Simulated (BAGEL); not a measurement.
# C3H2N2 (SMILES N#CC1=NC1) at HF/STO-3G (density fitting with qzvpp-jkfit)

Aim: the vertical singlet–triplet gap of C3H2N2 at HF/STO-3G (density fitting with qzvpp-jkfit), from 2 runs. 

The results are computed with BAGEL 1.2.2.

**1. The molecule**

C3H2N2: 7 atoms, total charge 0, spin state singlet. As SMILES, `N#CC1=NC1`. The coordinates come from a GFN2-xTB relaxation.

Bond lengths: N1–C2 1.149 Å, C2–C3 1.378 Å, C3–N4 1.262 Å, C3–C5 1.466 Å, N4–C5 1.481 Å, C5–H6 1.082 Å, C5–H7 1.082 Å. Some angles: N1–C2–C3 178.7°, C2–C3–N4 148.2°, C2–C3–C5 146.5°, N4–C3–C5 65.2°, C3–N4–C5 64.1°, C3–C5–N4 50.7°, C3–C5–H6 119.5°, C3–C5–H7 119.4°, N4–C5–H6 117.5°, N4–C5–H7 117.5°.

**2. A single-point energy at HF/STO-3G (density fitting with qzvpp-jkfit)**

Contents of calc.json:

```json
{ "bagel" : [

{
  "title" : "molecule",
  "basis" : "sto-3g",
  "df_basis" : "qzvpp-jkfit",
  "angstrom" : true,
  "geometry" : [
    { "atom" : "N", "xyz" : [    0.119930,   -2.270070,    1.571070 ] },
    { "atom" : "C", "xyz" : [    0.037570,   -1.437680,    0.784010 ] },
    { "atom" : "C", "xyz" : [   -0.056340,   -0.418140,   -0.137920 ] },
    { "atom" : "N", "xyz" : [   -0.251230,   -0.068610,   -1.334340 ] },
    { "atom" : "C", "xyz" : [    0.007880,    1.027580,   -0.373500 ] },
    { "atom" : "H", "xyz" : [    0.971630,    1.516600,   -0.420650 ] },
    { "atom" : "H", "xyz" : [   -0.829440,    1.650320,   -0.088680 ] }
  ]
},
{ "title" : "hf" },
{ "title" : "print", "file" : "orbitals.molden", "orbitals" : true }

]}
```

Launch:

```bash
BAGEL_NUM_THREADS=1 BAGEL calc.json > calc.out
```

Standard output:

```text
* using 1 threads per process

  ===============================================================
  ===============================================================

  *** Geometry ***

  { "atom" : "N", "xyz" : [      0.226635,     -4.289811,      2.968892 ] },
  { "atom" : "C", "xyz" : [      0.070997,     -2.716821,      1.481564 ] },
  { "atom" : "C", "xyz" : [     -0.106467,     -0.790170,     -0.260631 ] },
  { "atom" : "N", "xyz" : [     -0.474756,     -0.129654,     -2.521537 ] },
  { "atom" : "C", "xyz" : [      0.014891,      1.941845,     -0.705813 ] },
  { "atom" : "H", "xyz" : [      1.836115,      2.865959,     -0.794913 ] },
  { "atom" : "H", "xyz" : [     -1.567414,      3.118653,     -0.167581 ] },

  Number of auxiliary basis functions:      415

  Since a DF basis is specified, we compute 2- and 3-index integrals:
    o Being stored without compression. Storage requirement is 0.002 GB

  Number of basis functions:       27
  Number of electrons      :       34

    * METHOD: MOLECULE                             0.10

  *** RHF ***

  === Nuclear Repulsion ===
   132.2361054969

      * DIIS with orbital gradients will be used.

  === RHF iteration (sto-3g) ===
      0       -220.53693170          0.03296657           0.01
      1       -220.58886720          0.02996084           0.01
      2       -220.71866937          0.00225288           0.01
      3       -220.72039740          0.00090686           0.01
      4       -220.72068753          0.00035894           0.01
      5       -220.72074796          0.00016451           0.01
      6       -220.72076608          0.00007501           0.01
      7       -220.72076985          0.00002722           0.01
      8       -220.72077035          0.00001396           0.01
      9       -220.72077045          0.00000825           0.01
     10       -220.72077047          0.00000365           0.01
     11       -220.72077048          0.00000127           0.01
     12       -220.72077048          0.00000050           0.01
     13       -220.72077048          0.00000021           0.01
     14       -220.72077048          0.00000012           0.01
     15       -220.72077048          0.00000005           0.01
     16       -220.72077048          0.00000002           0.01
     17       -220.72077048          0.00000001           0.01
     18       -220.72077048          0.00000001           0.01
    * SCF iteration converged.

    * Permanent dipole moment:
           (   -0.065611,    -0.767859,    -0.042532) a.u.

    * METHOD: HF                                   0.21

    * METHOD: PRINT                                0.00

  ===============================================================
```

Run time: 0.46 s. Hardware: 1 thread of Arm Neoverse V2, shared host.

**3. The triplet, same level**

calc.json, as its differences from that of step 2:

```diff
@@ -6,3 +6,3 @@
   "df_basis" : "qzvpp-jkfit",
-  "angstrom" : true,
+  "angstrom" : "true",
   "geometry" : [
@@ -17,4 +17,4 @@
 },
-{ "title" : "hf" },
-{ "title" : "print", "file" : "orbitals.molden", "orbitals" : true }
+{ "title" : "uhf", "nopen" : 2 },
+{ "title" : "print", "file" : "orbitals.molden", "orbitals" : "true" }
```

Launch:

```bash
BAGEL_NUM_THREADS=1 BAGEL calc.json > calc.out
```

Standard output:

```text
* using 1 threads per process

  ===============================================================
  ===============================================================

  *** Geometry ***

  { "atom" : "N", "xyz" : [      0.226635,     -4.289811,      2.968892 ] },
  { "atom" : "C", "xyz" : [      0.070997,     -2.716821,      1.481564 ] },
  { "atom" : "C", "xyz" : [     -0.106467,     -0.790170,     -0.260631 ] },
  { "atom" : "N", "xyz" : [     -0.474756,     -0.129654,     -2.521537 ] },
  { "atom" : "C", "xyz" : [      0.014891,      1.941845,     -0.705813 ] },
  { "atom" : "H", "xyz" : [      1.836115,      2.865959,     -0.794913 ] },
  { "atom" : "H", "xyz" : [     -1.567414,      3.118653,     -0.167581 ] },

  Number of auxiliary basis functions:      415

  Since a DF basis is specified, we compute 2- and 3-index integrals:
    o Being stored without compression. Storage requirement is 0.002 GB

  Number of basis functions:       27
  Number of electrons      :       34

    * METHOD: MOLECULE                             0.10

  *** Open-shell HF ***

  === Nuclear Repulsion ===
   132.2361054969

      * DIIS with orbital gradients will be used.

  === UHF iteration (sto-3g) ===
      0       -220.33279849          0.06197644           0.02
      1       -220.44670180          0.05348625           0.02
      2       -220.49950314          0.04465048           0.02
      3       -220.58639288          0.00394737           0.02
      4       -220.59192579          0.00274350           0.02
      5       -220.59516358          0.00163438           0.02
      6       -220.59698315          0.00108580           0.02
      7       -220.59814853          0.00069279           0.02
      8       -220.59895230          0.00041398           0.02
      9       -220.59955828          0.00021919           0.02
[... 44 lines of this table left out ...]
     54       -220.60002907          0.00000003           0.02
     55       -220.60002907          0.00000002           0.02
     56       -220.60002907          0.00000001           0.02
     57       -220.60002907          0.00000001           0.02
    * SCF iteration converged.

    * S^2 (UHF) is 2.2357

    * Permanent dipole moment:
           (    0.007872,    -1.257515,     0.551853) a.u.

    * METHOD: UHF                                  1.08

    * METHOD: PRINT                                0.00

  ===============================================================
```

Run time: 1.3 s. Hardware: 1 thread of Arm Neoverse V2, shared host.

**4. Results**

Level: HF/STO-3G (density fitting with qzvpp-jkfit).

| quantity | value |
| --- | --- |
| singlet: total energy | -220.72077 Eh |
| singlet: dipole moment | 1.96 D |
| singlet: HOMO energy | -10.15 eV |
| singlet: LUMO energy | 4.73 eV |
| singlet: HOMO–LUMO gap | 14.87 eV |
| triplet: total energy | -220.60003 Eh |
| triplet: dipole moment | 3.49 D |
| triplet: ⟨S²⟩ | 2.236 |
| vertical energy of the triplet above the singlet | 3.286 eV |

In words: At this shape the triplet lies 3.29 eV (317 kJ/mol) above the singlet. In a minimal basis such a difference can be off by several eV, whatever the method. ⟨S²⟩ (triplet) is 2.24 where a pure triplet has 2.00: the reference is spin-contaminated.
